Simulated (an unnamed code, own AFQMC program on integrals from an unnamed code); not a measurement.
# Where AFQMC and coupled cluster stand for CH₅AlFN, singlet

```xyz
9

C    -0.2414    0.6727   -1.0650
N    -0.4855   -0.2859   -0.0102
Al    0.5482   -0.7388    1.3484
F     2.0282    0.0197    1.4793
H    -0.9864    1.4895   -1.0789
H     0.7453    1.1408   -0.9288
H    -0.2429    0.2103   -2.0693
H    -1.3900   -0.7393   -0.1031
H     0.1130   -1.8154    2.4104
```

Basis def2-TZVP. Noble-gas cores (and the filled d shells of Ga–Kr and In–Xe) are frozen. Integrals, coupled cluster, full CI and functionals: unnamed code; the random walks run on the same integrals in our own AFQMC program. ph-AFQMC/CISD is guided by a CISD state made of CCSD amplitudes; releasing the constraint for a short imaginary time cuts its bias at the price of noise, slowly where states lie close. ± is one standard error of the sampling.

Determinant: RHF, the one that the program's search chose, which needn't be the lowest solution. The geometry is a PBE0/def2-SVP stationary point of this or a neighbouring charge and spin state.

No full CI on the walks' own integrals is used here. The released AFQMC energy serves as the reference, which it does only where one determinant dominates, the energy is flat over the last release times and near the phaseless one (40 meV or 2 meV an electron, half that with transition metals). On small molecules, where full CI could be run and the noise was under 10 meV, such values lay within 10 meV of it in 19 cases of 20, a flattering rate, since the rule was set on those same cases; what remains of the bias isn't in the error bar.

Cautions: the released value is read at 0.60 1/Eh with a noise of 12 meV, more than in the cases checked (meV from the phaseless value at times in 1/Eh: 0 ± 7 at 0.20, -9 ± 9 at 0.40, -12 ± 12 at 0.60).

The T1 diagnostic is 0.0119, the weight of the determinant in the CISD state is 0.816 and the size of the correlated space is 24 electrons in 152 orbitals.

```
  level  correlation energy (eV)
    MP2                 -19.2189
   CCSD                 -20.0099
CCSD(T)                 -20.6655
```

**Question.** Estimate where phaseless AFQMC with a CISD trial lies against CCSD(T) on the same integrals.

**Answer.** 3.1 ± 0.7 kJ/mol below CCSD(T).

Reference: AFQMC with the constraint released, correlation energy -20.709 ± 0.012 eV.

```
        level  E − E(reference) (kJ/mol)  share of correlation (%)
      CCSD(T)                  4.2 ± 1.2                     99.79
  ph-AFQMC/HF                -15.2 ± 3.9                    100.76
ph-AFQMC/CISD                  1.1 ± 1.4                     99.94
```

Released energies are given only where the last usable release times agree within the noise; a slower fall can still hide under it.

Wall time of the runs with 9 atoms in the input: CCSD(T)/def2-TZVP in the unnamed code, 16 s on one NVIDIA H100 GPU, with one thread of AMD EPYC 7R13 (Zen 3). The times give a sense of scale. The hosts and some GPUs were shared, so the times are rough. The unnamed code was a development build.
